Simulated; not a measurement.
Potential energy curve for ClNa, triplet (an excited spin state: the ground state is a singlet).

Levels: ROCCSD(T) = unnamed code with CCSD(T) on ROHF/cc-pVDZ, frozen core; FCI = full CI/cc-pVDZ, frozen core.

Energies relative to the lowest point of each curve between 3.89 and 5.84 Å, where full CI is lowest, in kJ/mol:

```tsv
R / Å	ROCCSD(T)
2.56	28.6
2.62	23.3
2.77	14.0
2.90	9.1
3.05	5.7
3.37	2.2
3.65	1.0
4.31	0.1
4.71	0.0
5.26	0.1
5.84	0.2
7.76	0.7
```

### Question
Predict the corresponding FCI column.

### Answer
2.56: 28.4; 2.62: 23.0; 2.77: 13.8; 2.90: 8.9; 3.05: 5.5; 3.37: 2.1; 3.65: 0.9; 4.31: 0.1; 4.71: 0.0; 5.26: 0.1; 5.84: 0.3; 7.76: 0.8 (kJ/mol).
